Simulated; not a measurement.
Input file:

```yaml
crystal:
  periodic: [false, false, false]
  atoms:
    - {symbol: Ge, position_ang: [0.000000, 0.000000, 0.784674]}
    - {symbol: Al, position_ang: [0.000000, 0.000000, -1.878421]}
    - {symbol: H, position_ang: [-1.125990, -0.000002, -0.523581]}
    - {symbol: H, position_ang: [1.125990, 0.000002, -0.523581]}
    - {symbol: H, position_ang: [0.000002, -1.402706, -2.609571]}
    - {symbol: H, position_ang: [-0.000002, 1.402706, -2.609571]}
basis:
  gaussian: {orbitals: cc-pVDZ}
magnetization: {spin_polarized: false, initial_magnetization: 3}
hamiltonian: {pseudopotentials: {relativity: none}}
correlation: {method: ccsd, electrons: outside_noble_gas}
output: {forces: true}
```

```sh
$ dft run in.yaml --threads 1 --pin off --events-out ev --progress --plain --max-ram 2393MiB
```

The program prints:

```
681 factors; integrals over basis functions are off by at most 1.1e-3 eV
mean field evaluation 1: about -63111.7864 eV, gradient 1.1e1 eV
mean field evaluation 2: about -63111.7914 eV, gradient 1.1e1 eV
mean field evaluation 4: about -63113.7114 eV, gradient 2.9e0 eV
mean field evaluation 8: about -63113.9287 eV, gradient 1.0e-1 eV
mean field evaluation 16: about -63113.8830 eV, gradient 1.2e0 eV
mean field evaluation 32: about -63111.6278 eV, gradient 3.7e-1 eV
mean field evaluation 64: about -63111.1144 eV, gradient 2.5e-2 eV
mean field evaluation 96: about -63110.8053 eV, gradient 2.1e-4 eV
mean field evaluation 128: about -63110.0234 eV, gradient 6.3e-4 eV
mean field evaluation 160: about -63112.1502 eV, gradient 7.7e-1 eV
mean field evaluation 192: about -63110.8052 eV, gradient 9.7e-2 eV
mean field evaluation 224: about -63109.9103 eV, gradient 5.5e-1 eV
mean field evaluation 256: about -63113.9285 eV, gradient 4.9e-2 eV
mean field evaluation 288: about -63112.1676 eV, gradient 7.5e-4 eV
mean field evaluation 320: about -63109.9147 eV, gradient 1.0e-3 eV
mean field evaluation 352: about -63108.6267 eV, gradient 3.2e-2 eV
mean field evaluation 384: about -63107.5385 eV, gradient 1.3e-1 eV
mean field -63113.92887484 eV, -2319.3941059930 hartree, gradient 2.7e-6 eV, S^2 3.750000; 7 other end points of the search recorded, 0 dependent functions left out
determinant -63113.92887484 eV, -2319.3941059930 hartree, with singles and doubles -63118.94111970 eV, -2319.5783025940 hartree
determinant -63112.16764585 eV, -2319.3293820211 hartree, with singles and doubles -63117.27745384 eV, -2319.5171640014 hartree
determinant -63111.11441573 eV, -2319.2906765282 hartree, with singles and doubles -63117.06785284 eV, -2319.5094613067 hartree
determinant -63110.80531380 eV, -2319.2793172417 hartree, with singles and doubles -63116.50599929 eV, -2319.4888135697 hartree
19 core orbitals not correlated: weight in the atoms' cores, before any rotation towards them, 1.000 or more for the frozen orbitals, at most 0.000 for the correlated occupied ones
reference -63113.92887484 eV, -2319.3941059930 hartree; 7, 4 occupied and 39, 42 virtual orbitals, 681 factors
second order -3.85580461 eV of doubles, -0.04861223 eV of singles
cycle   1  -5.01260490 eV  change   -3.6e-4 eV  update   1.5e-3
cycle   2  -5.01318915 eV  change   -5.8e-4 eV  update   1.0e-3
cycle   3  -5.01337982 eV  change   -1.9e-4 eV  update   5.0e-4
cycle   4  -5.01344500 eV  change   -6.5e-5 eV  update   2.2e-4
cycle   5  -5.01369577 eV  change   -2.5e-4 eV  update   7.4e-5
cycle   6  -5.01384219 eV  change   -1.5e-4 eV  update   2.9e-5
cycle   7  -5.01384418 eV  change   -2.0e-6 eV  update   8.4e-6
cycle   8  -5.01383875 eV  change    5.4e-6 eV  update   2.9e-6
cycle   9  -5.01383804 eV  change    7.1e-7 eV  update   1.0e-6
cycle  10  -5.01383866 eV  change   -6.2e-7 eV  update   4.5e-7
the calculation of the forces begins
Total energy: -63118.94271350 eV, -2319.5783611652 hartree
Atom 0 at     0.000000     0.000000     0.784674 Å, force    -0.000000     0.000000     0.306115 eV/Å
Atom 1 at     0.000000     0.000000    -1.878421 Å, force    -0.000000     0.000000    -0.701140 eV/Å
Atom 2 at    -1.125990    -0.000002    -0.523581 Å, force    -0.499384    -0.000000    -0.056807 eV/Å
Atom 3 at     1.125990     0.000002    -0.523581 Å, force     0.499384    -0.000000    -0.056807 eV/Å
Atom 4 at     0.000002    -1.402706    -2.609571 Å, force     0.000000    -0.118365     0.254319 eV/Å
Atom 5 at    -0.000002     1.402706    -2.609571 Å, force     0.000000     0.118365     0.254319 eV/Å
Dipole moment:     0.000000    -0.000000     0.243543 e Å
```

Forces (eV/Å):
```
Ge   0.000  0.000  0.306
Al   0.000  0.000 -0.701
H   -0.499  0.000 -0.057
H    0.499  0.000 -0.057
H    0.000 -0.118  0.254
H    0.000  0.118  0.254
```

Ran on 1 thread of Arm Neoverse V1, shared host: 14 s wall, 0.19 GiB peak host memory.
